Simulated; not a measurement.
Write a Python script for the DFT code, driven from Python that makes a single point from an input written key by key of C₃H₃NO, SMILES c1cnoc1. Settings: BHLYP, cc-pVDZ basis, multiplicity 1.

```xyz
8

C     0.0151    0.7206   -0.3032
C     1.0877   -0.1228    0.0354
N     0.6710   -1.2899    0.5323
O    -0.7139   -1.2170    0.5223
C    -1.0947   -0.0144    0.0224
H     0.0451    1.7146   -0.7215
H     2.1498    0.0563   -0.0557
H    -2.1601    0.1526   -0.0319
```

`deck.py`:
```python
'''C3H3NO through the session interface.'''

import dft as az
import numpy as np

DECK = '''
crystal:
  periodic: [false, false, false]
  atoms:
    - { symbol: C, position_ang: [0.0151, 0.7206, -0.3032] }
    - { symbol: C, position_ang: [1.0877, -0.1228, 0.0354] }
    - { symbol: 'N', position_ang: [0.671, -1.2899, 0.5323] }
    - { symbol: O, position_ang: [-0.7139, -1.217, 0.5223] }
    - { symbol: C, position_ang: [-1.0947, -0.0144, 0.0224] }
    - { symbol: H, position_ang: [0.0451, 1.7146, -0.7215] }
    - { symbol: H, position_ang: [2.1498, 0.0563, -0.0557] }
    - { symbol: H, position_ang: [-2.1601, 0.1526, -0.0319] }
basis:
  gaussian: { orbitals: cc-pVDZ }
hamiltonian:
  xc: { name: BHLYP }
output:
  forces: true
'''


def main() -> None:
    session = az.Session.from_yaml(DECK)
    data = session.plan(threads=1).execute().report

    print(f'E = {data["free_energy_ev"]:.6f} eV = {data["free_energy_ev"] / 27.211386246:.7f} Ha')
    print('converged:', data['converged'], ' doubts:', data['published_state_doubts'] or 'none')
    symbols = ['C', 'C', 'N', 'O', 'C', 'H', 'H', 'H']
    state = data['mean_field']['state']
    print(f'mean field: {state["energy"]["hartree"]:.7f} Ha, <S^2> = {abs(state["spin_squared"]):.4f}, stability: {state.get("stability", {}).get("kind")}')

    forces = np.array(data['forces_ev_ang'])
    print('largest force', round(float(np.linalg.norm(forces, axis=1).max()), 4), 'eV/A, rms', round(float(np.sqrt((forces ** 2).mean())), 4))
    charges = data['charge_distribution']
    dipole = np.array(charges['dipole_moment_e_ang']) * 4.803205
    print('dipole (D): {:.3f} {:.3f} {:.3f}, length {:.3f}'.format(*dipole, np.linalg.norm(dipole)))
    print('atom  Mulliken   Lowdin')
    for symbol, m, l in zip(symbols, charges['mulliken_charges_e'], charges['lowdin_charges_e']):
        print(f'{symbol:4s} {m:9.3f} {l:8.3f}')


if __name__ == '__main__':
    main()
```

```console
$ python deck.py
E = -6691.367295 eV = -245.9032125 Ha
converged: True  doubts: none
mean field: -245.9032125 Ha, <S^2> = 0.0000, stability: minimum
largest force 2.2383 eV/A, rms 0.78
dipole (D): -0.557 2.776 -1.159, length 3.059
atom  Mulliken   Lowdin
C       -0.165   -0.112
C        0.156   -0.158
N       -0.122    0.064
O       -0.197    0.255
C        0.237   -0.105
H        0.013    0.028
H        0.031    0.015
H        0.045    0.013
```

Notes:
- Total energies depend on the basis set; only differences at equal settings carry meaning.
- The geometry is a force-field or estimated start, not a minimum of this method, and the basis set is short of its limit.
- The Löwdin charges here are taken after orthogonalising the functions within each atom; they differ from plain Löwdin charges, and their signs can be unphysical.
- Finished in 2.8 s on 1 thread of Arm Neoverse V2, on a shared host, peak memory 0.2 GiB.
